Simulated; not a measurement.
**C3H10O2: geometry at several levels**

Wanted for C3H10O2: geometry at several levels.

Computed with an electronic-structure code (the levels named in each step, unless a step's input says otherwise).

## Step 1: The structure to begin with

Bond lengths: C1–C2 1.527 Å, C2–C3 1.527 Å, C2–O4 1.420 Å, C1–H6 1.087 Å, C1–H7 1.089 Å, C1–H8 1.086 Å, C2–H9 1.095 Å, C3–H10 1.087 Å, C3–H11 1.086 Å, C3–H12 1.089 Å, O4–H13 0.965 Å, O5–H14 0.970 Å, O5–H15 0.958 Å. Angles (14 of 20 angles, heavy atoms first): C1–C2–C3 111.4°, C1–C2–O4 111.0°, C3–C2–O4 110.7°, C1–C2–H9 109.7°, C3–C2–H9 109.6°, O4–C2–H9 104.2°, C2–C1–H6 110.2°, C2–C1–H7 110.4°, C2–C1–H8 110.1°, C2–C3–H10 110.2°, C2–C3–H11 110.3°, C2–C3–H12 110.3°, C2–O4–H13 108.1°, H6–C1–H7 108.7°.

Structure file:

```xyz
15

C    -0.3056    0.4240    1.4184
C     0.6522   -0.2720    0.4538
C     1.2728   -1.5163    1.0852
O    -0.0017   -0.5991   -0.7641
O    -1.3092    1.7257   -1.7210
H    -0.7932    1.2606    0.9239
H    -1.0699   -0.2721    1.7614
H     0.2380    0.7958    2.2820
H     1.4439    0.4231    0.1552
H     1.9391   -2.0032    0.3772
H     1.8384   -1.2459    1.9721
H     0.4941   -2.2219    1.3723
H    -0.7207   -1.2111   -0.5643
H    -0.8071    0.9416   -1.4486
H    -1.0501    1.9078   -2.6253
```

## Step 2: A rough first relaxation, PBE-D4/def2-SVP

This run stands in another session on the same molecule. It ended at:

```xyz
15

C    -0.3802    0.4566    1.2812
C     0.5741   -0.3087    0.3661
C     1.3141   -1.4470    1.0646
O    -0.1134   -0.7977   -0.8030
O    -1.2858    1.6368   -1.6296
H    -0.9117    1.2242    0.6834
H    -1.1311   -0.2317    1.7274
H     0.1624    0.9450    2.1159
H     1.3211    0.4039   -0.0485
H     1.9716   -1.9832    0.3525
H     1.9353   -1.0680    1.9014
H     0.5937   -2.1790    1.4903
H    -0.8255   -1.3890   -0.4884
H    -0.9241    0.7253   -1.5119
H    -0.4797    2.1496   -1.8233
```

## Step 3: Relaxation, HF/STO-3G

Contents of input.yaml:

```yaml
crystal:
  periodic: [false, false, false]
  atoms:
    - { symbol: C, position_ang: [-0.38021712, 0.45664977, 1.28118039] }
    - { symbol: C, position_ang: [0.57414117, -0.3086724, 0.36605241] }
    - { symbol: C, position_ang: [1.31406425, -1.44699605, 1.06462743] }
    - { symbol: O, position_ang: [-0.11343823, -0.79773718, -0.80302101] }
    - { symbol: O, position_ang: [-1.28576848, 1.63678239, -1.62961421] }
    - { symbol: H, position_ang: [-0.91167086, 1.22420037, 0.68342655] }
    - { symbol: H, position_ang: [-1.13111559, -0.23172594, 1.72744878] }
    - { symbol: H, position_ang: [0.16237074, 0.94503588, 2.11588701] }
    - { symbol: H, position_ang: [1.32107469, 0.40392296, -0.04845374] }
    - { symbol: H, position_ang: [1.97164295, -1.98318392, 0.35246779] }
    - { symbol: H, position_ang: [1.93529656, -1.06797856, 1.90143783] }
    - { symbol: H, position_ang: [0.59371703, -2.17898383, 1.49031474] }
    - { symbol: H, position_ang: [-0.82549254, -1.38904296, -0.48840848] }
    - { symbol: H, position_ang: [-0.92406522, 0.7252981, -1.51191291] }
    - { symbol: H, position_ang: [-0.47971935, 2.14956137, -1.82328257] }
basis:
  gaussian: { orbitals: STO-3G }
hamiltonian:
  xc: hf
relax:
  f_tol: 0.004
  max_steps: 150
```

Started as:

```bash
dft run input.yaml --threads 4 --pin off --max-ram 10240MiB --backend cpu --events-out ev --progress --plain --runs-dir out
```

Output, cut to the lines that bear on the results:

```text
Warning: RAYON_NUM_THREADS=4 ignored (pool sized by the plan → 4); use --threads N
[...]
Functional definition: HF
[...]
528 factors; integrals over basis functions are off by at most 1.3e-5 eV
[...]
mean field -7229.66072469 eV, -265.6851311924 hartree, gradient 2.3e-5 eV, S^2 0.000000; 0 other end points of the search recorded, 0 dependent functions left out
[...]
reference -7229.66072469 eV, -265.6851311924 hartree; 22, 22 occupied and 13, 13 virtual orbitals, 528 factors
relax step   1: F+E_penalty+E_count = -7229.66072469 eV  Δ(F+E_penalty+E_count) = +0.000e0 eV  max|allowed force component| = 1.469e0 eV/Å  Δτ_max = 0.0000 Å  (23 SCF iters, accepted)
[...]
Atom 7 at     0.216183     0.653009     2.473168 Å, force    -0.000067     0.000054     0.000017 eV/Å
Atom 8 at     1.334709     0.546470     0.250979 Å, force    -0.000069    -0.000128     0.000258 eV/Å
Atom 9 at     1.949179    -1.875284     0.230256 Å, force     0.000018    -0.000141     0.000096 eV/Å
Atom 10 at     1.910232    -1.247652     1.878338 Å, force     0.000094    -0.000173     0.000062 eV/Å
Atom 11 at     0.585227    -2.245740     1.285534 Å, force    -0.000204     0.000314    -0.000127 eV/Å
Atom 12 at    -0.815110    -1.131228    -0.479171 Å, force     0.000082     0.000127     0.000076 eV/Å
Atom 13 at    -0.837274     0.918197    -1.544383 Å, force     0.000061    -0.000322    -0.000289 eV/Å
Atom 14 at    -0.724076     1.647833    -2.872124 Å, force    -0.000908    -0.000223     0.002131 eV/Å
Dipole moment:     0.257582    -0.460326     0.321973 e Å
```

It took 6.8 s on 4 threads of Arm Neoverse V2, shared host; peak memory 0.088 GiB.

Relaxation path:

```
step  E - E(step 1) (eV)  largest force component (eV/Å)
   1              0.0000                          1.4687
   2             -0.1401                          0.5414
   3             -0.1511                          0.7425
   4             -0.1594                          0.2878
   5             -0.1094                          1.1952
   6             -0.1682                          0.1352
   7             -0.1716                          0.1898
   8             -0.1739                          0.1961
   9             -0.1763                          0.0978
  10             -0.1778                          0.1100
  11             -0.1755                          0.5321
  12             -0.1774                          0.1793
  13             -0.1784                          0.0441
  14             -0.1788                          0.2028
  15             -0.1792                          0.2005
  16             -0.1800                          0.0099
  17             -0.1801                          0.0041
  18             -0.1787                          0.3837
  19             -0.1802                          0.0082
  20             -0.1789                          0.3575
  21             -0.1796                          0.1348
  22             -0.1802                          0.0020
  23             -0.1803                          0.0678
  24             -0.1803                          0.0168
  25             -0.1803                          0.0007
  26             -0.1803                          0.0033
  27             -0.1803                          0.0021
```

Step 1 is the start. Steps 5, 11, 12, 18, 20, 21 were tried and not accepted.

Before: Bond lengths: C1–C2 1.528 Å, C2–C3 1.527 Å, C2–O4 1.442 Å, C1–H6 1.109 Å, C1–H7 1.112 Å, C1–H8 1.109 Å, C2–H9 1.112 Å, C3–H10 1.108 Å, C3–H11 1.109 Å, C3–H12 1.112 Å, O4–H13 0.978 Å, O5–H14 0.988 Å, O5–H15 0.975 Å. Angles (14 of 20 angles, heavy atoms first): C1–C2–C3 113.7°, C1–C2–O4 111.0°, C3–C2–O4 110.4°, C1–C2–H9 108.8°, C3–C2–H9 108.8°, O4–C2–H9 103.6°, C2–C1–H6 108.9°, C2–C1–H7 110.6°, C2–C1–H8 111.5°, C2–C3–H10 110.8°, C2–C3–H11 111.2°, C2–C3–H12 110.6°, C2–O4–H13 107.0°, H6–C1–H7 108.7°.

After: Bond lengths: C1–C2 1.549 Å, C2–C3 1.549 Å, C2–O4 1.439 Å, C1–H6 1.086 Å, C1–H7 1.086 Å, C1–H8 1.085 Å, C2–H9 1.095 Å, C3–H10 1.086 Å, C3–H11 1.085 Å, C3–H12 1.086 Å, O4–H13 0.989 Å, O5–H14 0.990 Å, O5–H15 0.988 Å. Angles (14 of 20 angles, heavy atoms first): C1–C2–C3 111.7°, C1–C2–O4 111.4°, C3–C2–O4 111.1°, C1–C2–H9 108.5°, C3–C2–H9 108.6°, O4–C2–H9 105.2°, C2–C1–H6 110.2°, C2–C1–H7 110.7°, C2–C1–H8 110.1°, C2–C3–H10 110.2°, C2–C3–H11 110.1°, C2–C3–H12 110.7°, C2–O4–H13 104.8°, H6–C1–H7 108.6°.

(Continued in part 2 of 3.)
